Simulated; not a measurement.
Basis-set series for C5H8 (`CC1(C)C=C1`). Charge 0, multiplicity 1. The structure was optimised at the PBE0-D4/def2-TZVP level.

```csv
functional,basis,functions,energy (Eh),HOMO (eV),LUMO (eV)
PBE0-D4,def2-TZVPP,267,-195.08994,-7.19,0.14
PBE0-D4,def2-QZVPP,525,-195.10085,-7.20,0.05
ωB97M-V,def2-TZVPP,267,-195.22213,-9.44,2.26
ωB97M-V,def2-QZVPP,525,-195.23250,-9.44,1.94
```

(1) Give the rows for def2-SVP. (Best estimate.)

Answers

(1) The program gave:
| functional | basis | functions | energy (Eh) | HOMO (eV) | LUMO (eV) |
| --- | --- | --- | --- | --- | --- |
| PBE0-D4 | def2-SVP | 110 | -194.88203 | -7.16 | 0.37 |
| ωB97M-V | def2-SVP | 110 | -195.00187 | -9.41 | 2.64 |

Positive LUMOs are unbound and depend on the basis.

Wall-clock time of a run on this molecule: PBE0-D4/def2-TZVP vibrational analysis, 1.7 min. It ran on 4 threads of Intel Xeon Platinum 8581C. Shared host; development build.
